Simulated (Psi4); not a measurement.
**U-r2SCAN/cc-pVDZ run of PH (SMILES [PH])**

Aim: the vertical ionisation energy of PH at U-r2SCAN/cc-pVDZ, from 2 runs. The job is set up through a Python script.

Program for the calculation: Psi4 1.11.

## (1) The molecule

The species is PH (2 atoms), meant as a triplet with charge 0. As SMILES, `[PH]`. The coordinates come from a PBE0-D4/def2-TZVP relaxation.

Bond lengths: P1–H2 1.428 Å.

## (2) The energy at U-r2SCAN/cc-pVDZ

Input file calc.py:

```python
import psi4

psi4.set_memory(1600000000)
psi4.set_num_threads(1)
psi4.core.set_output_file('output.dat', False)

mol = psi4.geometry("""
0 3
P      0.00000000     0.00000000    -0.02760890
H      0.00000000     0.00000000     2.67146803
units au
symmetry c1
""")

options = {'basis': 'cc-pVDZ', 'reference': 'uks', 'puream': True, 'scf_type': 'pk', 'dft_radial_points': 99, 'dft_spherical_points': 590, 'maxiter': 100}
psi4.set_options(options)

e = psi4.energy("R2SCAN", molecule=mol)
print(f'R2SCAN energy: {e:.10f} Eh')
```

Run with:

```console
$ python calc.py
```

output.dat, shortened:

```text
[...]
  Running in c1 symmetry.
[...]
  Nuclear repulsion =    5.557455526100918
[...]
  Multiplicity = 3
[...]
  Nalpha       = 9
  Nbeta        = 7
[...]
    Number of basis functions: 23
[...]
   @UKS iter   1:  -341.83612585640140   -3.02310e-01   5.80431e-03 ADIIS/DIIS
[...]
   @UKS iter   7:  -341.85035281321825   -5.08794e-09   2.75483e-07 DIIS
[...]
   @S^2 Observed:                2.010389802E+00
[...]
    Orbital Energies [Eh]
    ---------------------
    Alpha Occupied:
       1A    -76.801926     2A     -6.497499     3A     -4.646191
       4A     -4.646191     5A     -4.638835     6A     -0.593821
       7A     -0.320921     8A     -0.238744     9A     -0.238744
    Alpha Virtual:
      10A      0.026509    11A      0.279148    12A      0.387852
      13A      0.397326    14A      0.397326    15A      0.405477
      16A      0.405477    17A      0.406187    18A      0.406187
      19A      0.561307    20A      0.827007    21A      1.430594
      22A      1.430594    23A      1.997358
[...]
  @UKS Final Energy:  -341.85035281321825
   => Energetics <=
    Nuclear Repulsion Energy =              5.5574555261009175
    One-Electron Energy =                -483.2468588893049741
    Two-Electron Energy =                 159.3710302574687603
    DFT Exchange-Correlation Energy =     -23.5319797074829431
    Empirical Dispersion Energy =           0.0000000000000000
    VV10 Nonlocal Energy =                  0.0000000000000000
    Total Energy =                       -341.8503528132182510
  UHF NO Occupations:
  HONO-2 :    7  A 1.9952182
  HONO-1 :    8  A 1.0000000
[...]
 Multipole Moments:
 ------------------------------------------------------------------------------------
     Multipole            Electronic (a.u.)      Nuclear  (a.u.)        Total (a.u.)
 ------------------------------------------------------------------------------------
 L = 1.  Multiply by 2.5417464519 to convert [e a0] to [Debye]
 Dipole X            :          0.0000000            0.0000000            0.0000000
 Dipole Y            :          0.0000000            0.0000000            0.0000000
 Dipole Z            :         -1.0908252            1.3381952            0.2473700
 Magnitude           :                                                    0.2473700
[...]
```

Standard output:

```text
R2SCAN energy: -341.8503528132 Eh
```

It took 4.2 s on 1 thread of AMD EPYC 9R45 (Zen 5), shared host; peak memory 0.47 GiB.

## (3) The doublet cation at the same level

Input file job.py:

```python
import psi4

psi4.set_memory('1600 MB')
psi4.set_num_threads(1)
psi4.core.set_output_file('hp.out', False)

mol = psi4.geometry("""
1 2
P      0.00000000     0.00000000    -0.02760890
H      0.00000000     0.00000000     2.67146803
units bohr
symmetry c1
""")

options = {'basis': 'cc-pVDZ', 'reference': 'uks', 'puream': True, 'scf_type': 'pk', 'dft_radial_points': 99, 'dft_spherical_points': 590, 'maxiter': 100}
psi4.set_options(options)

result, w = psi4.energy('r2scan', return_wfn=True)
print(f'total energy {result:.8f} hartree = {result * 27.211386:.5f} eV')
```

Run with:

```console
$ python job.py
```

hp.out, shortened:

```text
[...]
  Running in c1 symmetry.
[...]
  Nuclear repulsion =    5.557455526100918
[...]
  Multiplicity = 2
[...]
  Nalpha       = 8
  Nbeta        = 7
[...]
    Number of basis functions: 23
[...]
   @UKS iter   1:  -341.45833644603437    7.54790e-02   4.19339e-03 DIIS/ADIIS
[...]
   @UKS iter   7:  -341.46707474022077   -3.58244e-09   4.92767e-07 DIIS
[...]
   @S^2 Observed:                7.567576834E-01
[...]
    Orbital Energies [Eh]
    ---------------------
    Alpha Occupied:
       1A    -77.205045     2A     -6.891777     3A     -5.046105
       4A     -5.038080     5A     -5.028878     6A     -0.914461
       7A     -0.632634     8A     -0.553295
    Alpha Virtual:
       9A     -0.517743    10A     -0.246043    11A      0.017489
      12A      0.075779    13A      0.083881    14A      0.092186
      15A      0.109662    16A      0.127390    17A      0.130717
      18A      0.151752    19A      0.313380    20A      0.525178
      21A      1.135325    22A      1.136503    23A      1.701449
[...]
  @UKS Final Energy:  -341.46707474022077
   => Energetics <=
    Nuclear Repulsion Energy =              5.5574555261009175
    One-Electron Energy =                -477.3140955502049110
    Two-Electron Energy =                 153.5061032342725298
    DFT Exchange-Correlation Energy =     -23.2165379503892737
    Empirical Dispersion Energy =           0.0000000000000000
    VV10 Nonlocal Energy =                  0.0000000000000000
    Total Energy =                       -341.4670747402207667
  UHF NO Occupations:
  HONO-2 :    6  A 1.9997719
  HONO-1 :    7  A 1.9968449
[...]
 Multipole Moments:
 ------------------------------------------------------------------------------------
     Multipole            Electronic (a.u.)      Nuclear  (a.u.)        Total (a.u.)
 ------------------------------------------------------------------------------------
 L = 1.  Multiply by 2.5417464519 to convert [e a0] to [Debye]
 Dipole X            :         -0.0000000            0.0000000           -0.0000000
 Dipole Y            :          0.0000000            0.0000000            0.0000000
 Dipole Z            :         -0.9352168            1.3381952            0.4029784
 Magnitude           :                                                    0.4029784
[...]
```

The script printed:

```text
total energy -341.46707474 hartree = -9291.79238 eV
```

It took 4.2 s on 1 thread of AMD EPYC 9R45 (Zen 5), shared host; peak memory 0.48 GiB.

## (4) Results

At U-r2SCAN/cc-pVDZ:

| quantity | value |
| --- | --- |
| triplet PH: total energy | -341.85035 Eh |
| triplet PH: dipole moment | 0.63 D |
| triplet PH: HOMO energy (highest over α and β) | -6.50 eV |
| triplet PH: LUMO energy (lowest over α and β) | -3.31 eV |
| triplet PH: ⟨S²⟩ | 2.010 |
| doublet cation: total energy | -341.46707 Eh |
| doublet cation: HOMO energy (highest over α and β) | -15.06 eV |
| doublet cation: LUMO energy (lowest over α and β) | -14.09 eV |
| doublet cation: ⟨S²⟩ | 0.757 |
| vertical ionisation energy (to the doublet cation) | 10.430 eV |

The vertical ionisation energy comes to 10.43 eV (241 kcal/mol).
